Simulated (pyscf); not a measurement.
Structures and frequencies: ωB97X-D3(BJ)/def2-SVP in PySCF. MP2 and CC: frozen core, UHF for open shells. ΔMP2 is the change of the MP2 total energy from the triple- to the quadruple-zeta basis.

For `[CH+]=[C]=[CH2]` + `[OH2]` → `[CH]#[C][CH2+]` + `[OH2]`, a concerted two-bond exchange (singlet surface; C–H, H–O broken, C–H, H–O formed), PBE/def2-TZVP gives ΔE‡ = 0.82 eV over the separated reactants. Both cations are resonance forms of one species, the propargyl cation, so water only moves hydrogen from one end to the other and ΔE is zero at every level. In which direction and how far do r²SCAN/def2-TZVP, M06-2X/def2-TZVP, CCSD(T)/def2-TZVPP + ΔMP2(QZVPP) move the barrier?

r²SCAN: ΔE‡ = 0.86 eV; M06-2X: ΔE‡ = 1.03 eV; CCSD(T): ΔE‡ = 1.12 eV. PBE's barrier lies under all of them, by 0.04 to 0.30 eV. On the reactant side the descent ends in a bound adduct, 0.63 eV under the separated species and 1.71 eV under the saddle at ωB97X-D3(BJ)/def2-TZVP. On the product side the descent ends in a bound adduct, 0.63 eV under the separated species and 1.71 eV under the saddle at ωB97X-D3(BJ)/def2-TZVP. The propargyl cation lies 1.41 eV over its isomer cyclic C₃H₃+ (SMILES c1c[cH+]1) (electronic energy, ωB97M-D3(BJ)). This is the saddle that the search found; another between the same sides may lie lower. The CCSD(T) − MP2 part came from the unnamed code, without density fitting, on the same reference.
